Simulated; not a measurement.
in.yaml

```yaml
crystal:
  periodic: [false, false, false]
  atoms:
    - {symbol: Si, position_ang: [0.000000, -0.096101, 1.642041]}
    - {symbol: Br, position_ang: [0.000000, 0.015864, -0.600171]}
    - {symbol: H, position_ang: [0.000000, 1.420182, 1.824017]}
basis:
  gaussian: {orbitals: x2c-TZVPPall}
magnetization: {spin_polarized: false, initial_magnetization: 2}
hamiltonian: {pseudopotentials: {relativity: none}}
correlation: {active_space: {ras: {orbitals: [5, 2, 78], electrons: 12, max_holes: 2, max_particles: 2}, fixed_orbitals: true}}
accuracy: high
output: {forces: true}
```

```sh
$ dft run in.yaml --threads 1 --pin off --events-out ev --progress --plain --max-ram 2393MiB
```

The program prints:

```
1494 factors; integrals over basis functions are off by at most 4.6e-9 eV
mean field evaluation 1: about -77435.9852 eV, gradient 9.9e0 eV
mean field evaluation 2: about -77435.9899 eV, gradient 9.9e0 eV
mean field evaluation 4: about -77436.9497 eV, gradient 2.6e0 eV
mean field evaluation 8: about -77437.0534 eV, gradient 7.6e-2 eV
mean field evaluation 16: about -77437.0534 eV, gradient 3.4e-8 eV
mean field -77437.05342102 eV, -2845.7592245024 hartree, gradient 3.4e-8 eV, S^2 2.000000; 0 other end points of the search recorded, 0 dependent functions left out
reference -77437.05342102 eV, -2845.7592245024 hartree; 26, 24 occupied and 78, 80 virtual orbitals, 1494 factors
WARN: the results are in doubt because the basis set is contracted for relativity, which is off
Error: with the densities for the forces the run needs 4.40 GiB of the host's memory, and 2.33 GiB are given
refused for memory
```

The run gave no result to rely on (out of memory).

Ran on 1 thread of Arm Neoverse V2, shared host: 3 s wall, 0.27 GiB peak host memory.
